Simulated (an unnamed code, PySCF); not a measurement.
Species: COS, net charge 0, triplet state. 
Structure (B3LYP-D3(BJ)/def2-TZVP (unnamed code) minimum search):
```
C
O 1 1.1789
S 1 1.7751 2 123.22
```
Charge 0, spin multiplicity 3.

Dipole moments at this geometry, in debye (magnitudes).

```csv
level,program,dipole (D)
HF/def2-TZVPD,PySCF,1.68
BP86/def2-TZVPD,PySCF,1.14
BHLYP/def2-TZVPD,unnamed code,1.47
PW6B95/def2-TZVPD,PySCF,1.31
CAM-B3LYP/def2-TZVPD,unnamed code,1.38
CCSD(T)/aug-cc-pV(D+d)Z,unnamed code,1.19
```
